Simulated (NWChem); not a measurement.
# acetone (C3H6O); SMILES O=C(C)C

Program: NWChem. All runs use the structure optimised with PBE-D3(BJ)/def2-SVP. Level: M05-2X/def2-SVP with SMD (1 M gas to 1 M solution), gas-phase geometry.

```json
[
 {"solvent": "water", "dielectric constant": "78.4", "solvation free energy (kcal/mol)": "…", "cavity-dispersion-structure term (kcal/mol)": "…", "dipole in solution (D)": "4.27"},
 {"solvent": "1-propanol", "dielectric constant": "20.5", "solvation free energy (kcal/mol)": "-6.0", "cavity-dispersion-structure term (kcal/mol)": "1.1", "dipole in solution (D)": "4.13"},
 {"solvent": "ethyl acetate", "dielectric constant": "5.99", "solvation free energy (kcal/mol)": "-5.6", "cavity-dispersion-structure term (kcal/mol)": "-1.7", "dipole in solution (D)": "3.65"},
 {"solvent": "anisole", "dielectric constant": "4.22", "solvation free energy (kcal/mol)": "-5.0", "cavity-dispersion-structure term (kcal/mol)": "-1.6", "dipole in solution (D)": "3.59"},
 {"solvent": "2-propanol", "dielectric constant": "19.3", "solvation free energy (kcal/mol)": "-6.1", "cavity-dispersion-structure term (kcal/mol)": "0.6", "dipole in solution (D)": "4.07"},
 {"solvent": "ethylene glycol", "dielectric constant": "40.2", "solvation free energy (kcal/mol)": "-3.7", "cavity-dispersion-structure term (kcal/mol)": "4.1", "dipole in solution (D)": "4.25"}
]
```

**Question.** Some entries are withheld; supply them.

**Answer.** 
- water, solvation free energy (kcal/mol): -4.3
- water, cavity-dispersion-structure term (kcal/mol): 3.6
